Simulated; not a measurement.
Final energies of diphosphorus in kcal/mol relative to the state "singlet", each level at its own relaxed geometry (unnamed code in def2-TZVP; open shells unrestricted; singlets unrestricted at PBE, unrestricted at r2SCAN, unrestricted at B3LYP (VWN5), unrestricted at PBE0). A few starts can't show that the lowest structure is among them.

The multiplicity alone is fixed; the levels may sit in different spatial states of the open shells. CCSD(T) was run as well and is left out as doubtful (T1 = 0.098).

The structure taken as zero, at PBE0/def2-TZVP:

```xyz
2

P      0.9409    -0.0025    -0.0067
P     -0.9409     0.0025     0.0067
```
Charge 0, spin multiplicity 1.

```json
[
 {"state": "triplet", "ends at PBE0 as": "bonds of the start (D∞h)", "PBE": "55.9", "r2SCAN": "53.4", "B3LYP (VWN5)": "54.9", "PBE0": "53.3"},
 {"state": "singlet", "ends at PBE0 as": "bonds of the start (D∞h)", "PBE": "0.0", "r2SCAN": "0.0", "B3LYP (VWN5)": "0.0", "PBE0": "0.0"},
 {"state": "quintet", "ends at PBE0 as": "bonds of the start (D∞h)", "PBE": "85.9", "r2SCAN": "80.9", "B3LYP (VWN5)": "83.4", "PBE0": "79.0"}
]
```
